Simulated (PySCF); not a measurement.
All of these have the formula C3H4FN. Computed with TDDFT CAM-B3LYP/def2-SVPD, vertical, gas phase, core orbitals frozen in the response in PySCF 2.14.0, density-fitted response routines. Geometries: PBE0-D3(BJ)/def2-SVP; one conformer of each isolated species. Triplets are in the Tamm–Dancoff approximation.

Task: Rank by computed lowest singlet excitation energy, lowest first.
A. `FCC1=NC1`
B. `N#CCCF`
C. `[C@@H]1(C=N1)CF`
D. `[H]/N=C\C(=C)F`
E. `[H]/N=C/C=C\F`
F. `[H]/N=C\C=C\F`

Result: D (4.65 eV), E (4.83 eV), F (4.98 eV), C (5.23 eV), A (5.42 eV), B (7.62 eV).

| SMILES | S1 (eV) | f (S1) | first f ≥ 0.01 (nm) | α (au) | LUMO (eV) | S1 mainly |
| --- | --- | --- | --- | --- | --- | --- |
| [H]/N=C\C(=C)F | 4.65 | 0.003 | 220 | 45.7 | -0.80 | H-1→L (96%) |
| [H]/N=C/C=C\F | 4.83 | 0.001 | 203 | 48.7 | -0.32 | H-1→L (95%) |
| [H]/N=C\C=C\F | 4.98 | 0.003 | 195 | 48.5 | -0.30 | H-1→L (92%) |
| FC[C@H]1C=N1 | 5.23 | 0.000 | 177 | 40.7 | 0.19 | H→L (98%) |
| FCC1=NC1 | 5.42 | 0.001 | 178 | 41.6 | 0.47 | H→L (95%) |
| N#CCCF | 7.62 | 0.000 | 138 | 41.2 | 0.92 | H→L+1 (55%) |

H and L stand for HOMO and LUMO.

- `[H]/N=C\C(=C)F`: Löwdin shares by element: HOMO carbon 60% or more, nitrogen 15%, fluorine 10%; LUMO carbon 60%, nitrogen 24% (atoms not listed hold the other 16%).
- `[H]/N=C/C=C\F`: Löwdin shares by element: HOMO carbon 54% or more, nitrogen 20%, fluorine 12% (atoms not listed hold the other 15%); LUMO carbon 60%, nitrogen 26%.
- `[H]/N=C\C=C\F`: Löwdin shares by element: HOMO carbon 61%, nitrogen 22% (atoms not listed hold the other 17%); LUMO carbon 61%, nitrogen 24% (atoms not listed hold the other 15%).
- `FC[C@H]1C=N1`: Löwdin shares by element: HOMO carbon 47% or more, nitrogen 41%; LUMO carbon 47% or more, nitrogen 37%, hydrogen 9% or more.
- `FCC1=NC1`: Löwdin shares by element: HOMO carbon 52%, nitrogen 42%; LUMO carbon 47% or more, nitrogen 34%, hydrogen 6% or more.
- `N#CCCF`: Löwdin shares by element: HOMO (one of a set within 0.03 eV) carbon 43% or more, nitrogen 42%, hydrogen 4% or more; LUMO carbon 60%, hydrogen 9% or more (atoms not listed hold the other 31%).

Time and hardware: 6 timed runs behind this (TDDFT CAM-B3LYP/def2-SVPD; inputs of 9 atoms) took 35 to 53 s of wall time each (median 43 s), on one thread of Arm Neoverse V2 (where recorded). Some hosts were shared with other jobs, which can slow a run.
